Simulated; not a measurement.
Two isomers of C4H11N: A = `CC(C)(C)N`, B = `CCNCC`.

Program: an electronic-structure code. Geometries: PBE0-D4/def2-TZVP. ΔE: electronic, gas phase. CBS: MP2 limit from def2 TZ/QZ plus the TZ coupled-cluster correction, frozen cores. Functionals use def2-TZVPP. B3LYP here is the variant with VWN-RPA as its local correlation; programs differ in this. One conformer a species, not always the lowest.

**Question.** Which is lower in electronic energy at CCSD(T)/CBS, and by how much? (An estimate is asked.)

**Answer.** Computed: A, by 49.9 kJ/mol.

**Question.** Give E(B) − E(A) in kJ/mol with r2SCAN-D4, B3LYP-D4, ωB97M-V, LDA (SPW92), B3LYP, PBE0-D4, PBE-D4. (Best estimate.)

**Answer.** Computed: r2SCAN-D4 45.8, B3LYP-D4 39.7, ωB97M-V 46.8, LDA (SPW92) 45.1, B3LYP 33.7, PBE0-D4 41.9, PBE-D4 40.3. None reverses the order clearly.

**Question.** Does the order hold for the free energy at 298.15 K (harmonic terms from PBE0-D4)? (An estimate is asked.)

**Answer.** Computed: Yes: G(B) − G(A) = +49.1 kJ/mol, for one conformer each.

Largest T1 diagnostic: 0.009.

In def2-TZVPP, CCSD(T) changes the Hartree–Fock value by +15.6 kJ/mol (the triples alone add +2.2 kJ/mol) and MP2 changes it by +20.5 kJ/mol. The D4 term adds +6.0 kJ/mol with B3LYP and +3.0 kJ/mol with PBE0; it sums over pairs of atoms, weighted by their polarisabilities, and B3LYP, whose exchange is more repulsive, gets the larger term.

Wall times of runs on species here (16 atoms): PBE-D4/def2-TZVPP single point (2 runs), 3.4 to 4.4 s each; B3LYP-D4/def2-TZVPP single point (2 runs), 6.5 to 11 s each; wB97M-V/def2-TZVPP single point (2 runs), 14 to 19 s each; CCSD(T)/def2-TZVPP single point (2 runs), 10 to 18 min each. They ran on 4 threads of Arm Neoverse V2 (where recorded). Some hosts were shared, so the times are rough. The program was a development build.
